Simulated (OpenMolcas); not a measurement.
# quartet SiH3O at 3 levels

We compute a comparison of 3 runs (UB3LYP/STO-3G, UPBE0/STO-3G, ROMP2/STO-3G) of quartet SiH3O. 

Program for the calculation: OpenMolcas 26.06.

## Step 1: Starting point

SiH3O has 5 atoms, charge 0, and is taken as a quartet. SMILES of the parent species: `O[SiH2]`. The shape is that of a GFN2-xTB optimisation. This is one conformer, not always the lowest. That shape belongs to the parent species and isn't relaxed for this state.

Bond lengths: O1–Si2 1.639 Å, O1–H3 0.952 Å, Si2–H4 1.458 Å, Si2–H5 1.448 Å. Angles: O1–Si2–H4 110.9°, O1–Si2–H5 101.7°, Si2–O1–H3 122.7°, H4–Si2–H5 117.6°.

## Step 2: The energy at UB3LYP/STO-3G (run 1)

The input, geom.xyz:

```xyz
5

O      0.557310    -0.433760     0.798460
Si     0.001930     0.341950    -0.533940
H      0.725690    -1.370660     0.814800
H     -1.244820    -0.253580    -1.000760
H     -0.040110     1.716040    -0.078560
```

The input, test.inp:

```
* H3OSi Kohn-Sham DFT

&GATEWAY
 BasLib = $CurrDir
 Coord = geom.xyz
 Basis = STO-3G
 Group = NoSym

&SEWARD
 GridInput
 Grid=UltraFine
 End of Grid

&SCF
 UHF
 Spin = 4
 KSDFT = B3LYP
 Thresholds = 1e-10 1e-07 1e-07 1e-05
 PrOrbitals = 1 1
```

The basis set STO-3G is read from a file made from the Basis Set Exchange's data (not shown).

Command:

```console
$ export MOLCAS_MEM=1860
$ pymolcas test.inp > test.log
```

Output:

```text
--- Start Module: gateway ---
[...]
--- Stop Module: gateway /rc=_RC_ALL_IS_WELL_ ---
--- Start Module: seward ---
[...]
      Basis functions           17
--- Stop Module: seward /rc=_RC_ALL_IS_WELL_ ---
--- Start Module: scf ---
[...]
       Convergence after  19 Iterations
[...]
::    Total KS-DFT energy                            -361.6712218496
[...]
      Total spin, S                                     1.5001548720
[...]
      Total electronic charge=   25.000000
      Total            charge=   -0.000000
[...]
      Dipole Moment (debye):
      Origin of the operator (angstrom)=    0.1788    0.0579   -0.0518
                   X=  6.9521E-01               Y= -9.0750E-01               Z=  2.3793E-01           Total=  1.1677E+00
      Quadrupole Moment (debye*angstrom):
[...]
--- Stop Module: scf /rc=_RC_ALL_IS_WELL_ ---
[...]
```

Wall time 9.9 s (1 thread of Arm Neoverse V1, shared host); peak memory 0.37 GiB.

## Step 3: A single-point energy at UPBE0/STO-3G (run 2)

geom.xyz is that of step 2.

The input, test.input:

```
>>> EXPORT MOLCAS_PRINT=2

&GATEWAY
 BasLib=$CurrDir
 Coord=geom.xyz
 Basis=STO-3G
 Group=NoSym

&SEWARD
 GridInput
 Grid=UltraFine
 End of Grid

&SCF
 UHF
 Spin=4
 KSDFT=PBE0
 Thresholds=1e-10 1e-07 1e-07 1e-05
 PrOrbitals=1 1
```

The basis set STO-3G is read from a file made from the Basis Set Exchange's data (not shown).

Command:

```console
$ export MOLCAS_MEM=1860
$ pymolcas test.input > test.log
```

Output:

```text
--- Start Module: gateway ---
[...]
--- Stop Module: gateway /rc=_RC_ALL_IS_WELL_ ---
--- Start Module: seward ---
[...]
      Basis functions           17
--- Stop Module: seward /rc=_RC_ALL_IS_WELL_ ---
--- Start Module: scf ---
[...]
       Convergence after  20 Iterations
[...]
::    Total KS-DFT energy                            -361.4817233606
[...]
      Total spin, S                                     1.5002862792
[...]
      Total electronic charge=   25.000000
      Total            charge=   -0.000000
[...]
      Dipole Moment (debye):
      Origin of the operator (angstrom)=    0.1788    0.0579   -0.0518
                   X=  7.3219E-01               Y= -9.9230E-01               Z=  3.1690E-01           Total=  1.2733E+00
      Quadrupole Moment (debye*angstrom):
[...]
--- Stop Module: scf /rc=_RC_ALL_IS_WELL_ ---
[...]
```

Run time: 9 s. Hardware: 1 thread of Arm Neoverse V1, shared host; peak memory 0.37 GiB.

## Step 4: A single-point energy at ROMP2/STO-3G (run 3)

geom.xyz is that of step 3.

The input, test.input:

```
&GATEWAY
 BasLib=$CurrDir
 Coord=geom.xyz
 Basis=STO-3G
 Group=NoSym

&SEWARD

&SCF
 UHF
 Spin=4
 Thresholds=1e-10 1e-07 1e-07 1e-05
 PrOrbitals=1 1

&RASSCF
 FileOrb=$Project.UnaOrb
 Spin=4
 Nactel=3 0 0
 Inactive=11
 Ras2=3
 OutOrbitals=Canonical
 OrbListing=Nothing

&CASPT2
 IPEA=0.0
 Frozen=6
```

The basis set STO-3G is read from a file made from the Basis Set Exchange's data (not shown).

Command:

```console
$ export MOLCAS_MEM=1860
$ pymolcas test.input > test.log
```

Output:

```text
--- Start Module: gateway ---
[...]
--- Stop Module: gateway /rc=_RC_ALL_IS_WELL_ ---
[...]
      Basis functions           17
[...]
       Convergence after  24 Iterations
[...]
::    Total SCF energy                               -360.7900749441
[...]
      Total spin, S                                     1.5017316867
[...]
--- Start Module: rasscf ---
[...]
      Number of active orbitals                  3
[...]
      Spin quantum number                      1.5
[...]
      Active orbitals                            3
[...]
      Number of CSFs                             1
[...]
      Number of root(s) required                 1
[...]
      Convergence after 14 iterations
[...]
      printout of CI-coefficients larger than  0.05 for root  1
      energy=    -360.788213
      conf/sym  111     Coeff  Weight
             1  uuu   1.00000 1.00000
      Natural orbitals and occupation numbers for root  1
      sym 1:   1.000000   1.000000   1.000000
      ************************************************************************************************************************
      *                                                    Final results                                                     *
[...]
::    RASSCF root number  1 Total energy:   -360.78821254
[...]
      Total electronic charge=   25.000000
      Total            charge=   -0.000000
[...]
      Dipole Moment (debye):
      Origin of the operator (angstrom)=    0.1788    0.0579   -0.0518
                   X=  1.1497E+00               Y= -1.3759E+00               Z=  4.8516E-01           Total=  1.8575E+00
      Quadrupole Moment (debye*angstrom):
[...]
--- Stop Module: rasscf /rc=_RC_ALL_IS_WELL_ ---
[...]
      E2 (Variational):          -0.0476784930
      Total energy:            -360.8358910291
[...]
      Reference weight:           0.97571
[...]
::    CASPT2 Root  1     Total energy:   -360.83589103
[...]
```

It took 3.3 s on 1 thread of Arm Neoverse V1, shared host; peak memory 0.37 GiB.

## Step 5: The series

| run | level | integration grid | frozen core orbitals | energy (Eh) | dipole moment (D) | ⟨S²⟩ | wall time |
| --- | --- | --- | --- | --- | --- | --- | --- |
| 1 | UB3LYP/STO-3G | UltraFine | – | -361.671222 | 1.17 | 3.751 | 9.9 s |
| 2 | UPBE0/STO-3G | UltraFine | – | -361.481723 | 1.27 | 3.751 | 9 s |
| 3 | ROMP2/STO-3G | – | 6 | -360.835891 | – | – | 3.3 s |

## Step 6: Outcome

| quantity | value |
| --- | --- |
| run 3: total energy | -360.83589 Eh |

In words: Totals of different functionals can't be ranked against each other. In runs 1, 2, 3 the basis is minimal, so the values are rough. All runs together took 22 s, the longest 9.9 s.
